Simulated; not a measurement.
C$_{6}$H$_{4}$F$_{2}$ (`Fc1cccc(F)c1`). Total charge 0; spin multiplicity 1. The structure was optimised at the PBE0-D4/def2-TZVP level.

```xyz
12

F     0.206    0.478   -2.636
C     0.092    0.245   -1.325
C    -1.088    0.574   -0.685
C    -1.187    0.325    0.676
C    -0.135   -0.239    1.380
C     1.022   -0.550    0.691
F     2.046   -1.094    1.354
C     1.166   -0.319   -0.663
H    -1.900    1.014   -1.248
H    -2.103    0.576    1.197
H    -0.198   -0.440    2.442
H     2.080   -0.569   -1.184
```

Task: What is the dipole moment at B3LYP/def2-TZVPP? (Estimate.)

Result: the program gave: 1.44 D, with components (-1.22, 0.33, 0.69) D in this frame, pointing from negative to positive charge.

Task: And with PBE, r2SCAN, ωB97M-V? (Best estimate.)

Result: the program gave: PBE 1.27 D, r2SCAN 1.34 D, ωB97M-V 1.43 D.

Task: Give the Mulliken charges with B3LYP, ωB97M-V, PBE in def2-TZVPP. (An estimate is asked.)

Result: The calculation gave: 
```csv
atom,B3LYP,ωB97M-V,PBE
F1,-0.20,-0.19,-0.16
C2,0.25,0.20,0.21
C3,-0.16,-0.13,-0.14
C4,-0.12,-0.11,-0.12
C5,-0.16,-0.13,-0.14
C6,0.25,0.20,0.21
F7,-0.20,-0.19,-0.16
C8,-0.18,-0.13,-0.16
H9,0.13,0.12,0.11
H10,0.14,0.13,0.12
H11,0.13,0.12,0.11
H12,0.13,0.12,0.11
```

B3LYP here is the variant with VWN-RPA as its local correlation; programs differ in this.

Wall-clock times of runs on this molecule (12 atoms): PBE0-D4/def2-TZVPP single point, 2.1 s; B97M-V/def2-TZVPP single point, 2.7 s; wB97M-V/def2-TZVPP single point, 5.5 s; PBE0-D4/def2-TZVP relaxation, 8 s; PBE0-D4/def2-TZVP vibrational analysis, 1.7 min. They ran on one NVIDIA H100 GPU, with 2 threads of AMD EPYC 7R13. The hosts and some GPUs were shared, and the program was a development build.
